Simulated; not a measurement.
System: cubic perovskite KNbO3 (cubic high-temperature phase). Method: HSE06 (plane waves, PAW).

Settings: plane-wave cutoff 520 eV, 6×6×6 k mesh, no spin polarisation, scalar-relativistic PAW data made under PBE.

Computed at the level's own relaxed cell.

Hill averages of the elastic tensor: K = 202.1 GPa, G = 129.6 GPa. Volume 12.619 Å³/atom, mean atomic mass 36.001 u.

**Question.** Work out the density, the sound velocities of a polycrystal and the elastic Debye temperature at this level.

**Answer.** ρ = 1.66054 × 36.001/12.619 = 4.737 g/cm³. v_l = √[(K + 4G/3)/ρ] = 8.896 km/s and v_t = √(G/ρ) = 5.231 km/s. The mean follows from 3/v_m³ = 1/v_l³ + 2/v_t³: v_m = 5.798 km/s. Θ_D = (ħ/k_B) v_m (6π²/V)^(1/3) = 76.38 K Å s/km × 5.798 × 1.6742 Å⁻¹ = 741 K, counting all atoms of the cell.

Note: the relaxation could not lower the start's symmetry, so the cell can be a saddle point above a distorted one.
